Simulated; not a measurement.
CH3NOS, SMILES `NC(O)=S`. The species carries charge 0 and has multiplicity 1. The structure was optimised at the PBE0-D4/def2-TZVP level. It is one conformer, not always the lowest.

```xyz
7

N     0.860    0.157    0.570
C    -0.208    0.133   -0.231
O    -0.876   -1.019   -0.108
S    -0.673    1.343   -1.248
H     1.447    0.969    0.570
H     1.075   -0.627    1.161
H    -1.626   -0.956   -0.714
```

Question: What is the dipole moment at r2SCAN/def2-TZVPP? (Estimate.)

Answer: Computed: 3.37 D, with components (1.57, -1.95, 2.26) D in this frame, pointing from negative to positive charge.

Question: And with PBE, B3LYP, ωB97M-V? (Estimate.)

Answer: Computed: PBE 3.27 D, B3LYP 3.26 D, ωB97M-V 3.31 D.

Question: Give the Mulliken charges with r2SCAN, PBE, ωB97M-V in def2-TZVPP. (Best estimate.)

Answer: The calculation gave: 
```csv
atom,r2SCAN,PBE,ωB97M-V
N1,-0.29,-0.23,-0.20
C2,0.32,0.24,0.26
O3,-0.29,-0.23,-0.26
S4,-0.38,-0.38,-0.33
H5,0.21,0.20,0.16
H6,0.19,0.19,0.15
H7,0.24,0.21,0.21
```

B3LYP here is the variant with VWN-RPA as its local correlation; programs differ in this.

Wall times of runs on this molecule (7 atoms): PBE0-D4/def2-TZVPP single point, 2.6 s; B97M-V/def2-TZVPP single point, 7.5 s; wB97M-V/def2-TZVPP single point, 9 s; PBE0-D4/def2-TZVP relaxation, 23 s; PBE0-D4/def2-TZVP vibrational analysis, 78 s. They ran on 2 threads of Arm Neoverse V1. The hosts were shared, and the program was a development build.
